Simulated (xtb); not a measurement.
**GFN-FF run of C3H5ClF2 (SMILES FC(F)CCCl)**

Aim: the energy change on altering one bond length of C3H5ClF2 at GFN-FF, from 2 runs. 

The calculation is run with xtb 6.7.1.

7 further runs of the same task are left out: 7 set aside as unsound or not needed.

## Step 1: The molecule

C3H5ClF2: 11 atoms, total charge 0, spin state singlet. SMILES: `FC(F)CCCl`. The shape is that of a GFN2-xTB optimisation. This is one conformer, not always the lowest.

Bond lengths: F1–C2 1.353 Å, C2–F3 1.355 Å, C2–C4 1.522 Å, C4–C5 1.522 Å, C5–Cl6 1.784 Å, C2–H7 1.102 Å, C4–H8 1.091 Å, C4–H9 1.092 Å, C5–H10 1.090 Å, C5–H11 1.091 Å. Some angles: F1–C2–F3 106.3°, F1–C2–C4 110.5°, F3–C2–C4 110.8°, C2–C4–C5 110.8°, C4–C5–Cl6 109.9°, F1–C2–H7 107.8°, F3–C2–H7 107.5°, C4–C2–H7 113.7°, C2–C4–H8 108.2°, C2–C4–H9 108.4°.

## Step 2: Energy and gradient at GFN-FF

Input file input.xyz:

```xyz
11

F     -0.19654    -1.64064    -1.79346
C      0.22070    -0.50808    -1.18267
F      1.57281    -0.58273    -1.12633
C     -0.37482    -0.40644     0.21476
C      0.07565     0.87409     0.90215
Cl    -0.66633     0.98760     2.52016
H     -0.03687     0.34087    -1.83612
H     -1.46187    -0.43331     0.12516
H     -0.05162    -1.27585     0.79123
H      1.15670     0.88711     1.04046
H     -0.23781     1.75739     0.34466
```

On the command line:

```
$ xtb --gff --grad -- input.xyz | tee input.out
```

What it wrote:

```text
* xtb version 6.7.1
[...]
         ::                     SUMMARY                     ::
         :::::::::::::::::::::::::::::::::::::::::::::::::::::
         :: total energy              -1.425053196753 Eh    ::
         :: gradient norm              0.044762887208 Eh/a0 ::
         ::.................................................::
         :: bond energy               -1.449671444614 Eh    ::
         :: angle energy               0.001313811852 Eh    ::
         :: torsion energy             0.000017458297 Eh    ::
         :: repulsion energy           0.076076858915 Eh    ::
         :: electrostat energy        -0.047426609874 Eh    ::
         :: dispersion energy         -0.004828357511 Eh    ::
         :: HB energy                 -0.000269666170 Eh    ::
         :: XB energy                  0.000000000000 Eh    ::
         :: bonded atm energy         -0.000265247647 Eh    ::
         :: external energy            0.000000000000 Eh    ::
         :: add. restraining           0.000000000000 Eh    ::
         :: total charge              -0.000000000000 e     ::
[...]
molecular dipole:
                 x           y           z       tot (Debye)
 q only:       -0.560       0.893       0.669       3.173
           -------------------------------------------------
          | TOTAL ENERGY               -1.425053196753 Eh   |
          | GRADIENT NORM               0.044762887208 Eh/α |
           -------------------------------------------------
########################################################################
[WARNING] Runtime exception occurred
-1- gfnff_setup: Could not read topology file.
########################################################################
[...]
```

Standard error:

```text
normal termination of xtb
```

Wall time 0.027 s (1 thread of Intel Xeon Platinum 8259CL at 2.50GHz (Skylake/Cascade Lake), shared host).

## Step 3: The distorted shape, same level

Input file mol.xyz:

```xyz
11
start
F     -0.24502    -1.51023    -1.87993
C      0.17222    -0.37767    -1.26914
F      1.52433    -0.45232    -1.21280
C     -0.42330    -0.27603     0.12829
C      0.02717     1.00450     0.81568
Cl    -0.71481     1.11801     2.43369
H     -0.08535     0.47128    -1.92259
H     -1.51035    -0.30290     0.03869
H     -0.05162    -1.27585     0.79123
H      1.10822     1.01752     0.95399
H     -0.28629     1.88780     0.25819
```

On the command line:

```
$ xtb mol.xyz --grad --chrg 0 --gfnff -P 1 | tee out.txt
```

What it wrote:

```text
* xtb version 6.7.1
[...]
         ::                     SUMMARY                     ::
         :::::::::::::::::::::::::::::::::::::::::::::::::::::
         :: total energy              -1.411831258953 Eh    ::
         :: gradient norm              0.117260199124 Eh/a0 ::
         ::.................................................::
         :: bond energy               -1.430235417832 Eh    ::
         :: angle energy               0.001306200311 Eh    ::
         :: torsion energy             0.000016821080 Eh    ::
         :: repulsion energy           0.069778329775 Eh    ::
         :: electrostat energy        -0.047426855874 Eh    ::
         :: dispersion energy         -0.004843619064 Eh    ::
         :: HB energy                 -0.000231874454 Eh    ::
         :: XB energy                  0.000000000000 Eh    ::
         :: bonded atm energy         -0.000194842895 Eh    ::
         :: external energy            0.000000000000 Eh    ::
         :: add. restraining           0.000000000000 Eh    ::
         :: total charge               0.000000000000 e     ::
[...]
molecular dipole:
                 x           y           z       tot (Debye)
 q only:       -0.554       0.867       0.681       3.137
           -------------------------------------------------
          | TOTAL ENERGY               -1.411831258953 Eh   |
          | GRADIENT NORM               0.117260199124 Eh/α |
           -------------------------------------------------
########################################################################
[WARNING] Runtime exception occurred
-1- gfnff_setup: Could not read topology file.
########################################################################
[...]
```

Standard error:

```text
normal termination of xtb
```

Wall time 0.027 s (1 thread of Intel Xeon Platinum 8259CL at 2.50GHz (Skylake/Cascade Lake), shared host).

## Step 4: Results

Level: GFN-FF.

| quantity | value |
| --- | --- |
| first shape: steric energy (arbitrary zero) | -1.42505 Eh |
| first shape: dipole moment (from atomic charges) | 3.17 D |
| first shape: dispersion energy | -12.68 kJ/mol |
| first shape: largest force on an atom | 1.655 eV/Å |
| distorted shape: steric energy (arbitrary zero) | -1.41183 Eh |
| distorted shape: dipole moment (from atomic charges) | 3.14 D |
| distorted shape: dispersion energy | -12.72 kJ/mol |
| distorted shape: largest force on an atom | 4.317 eV/Å |
| energy change with the C4–H9 bond stretched from 1.092 to 1.256 Å | 0.360 eV |

In words: With the C4–H9 bond stretched from 1.092 to 1.256 Å the energy rises by 0.36 eV (34.7 kJ/mol). The first shape isn't relaxed at this level, so the change isn't measured from a minimum. The largest force (first shape) is 1.65 eV/Å: the shape isn't a stationary point for this species at this level.
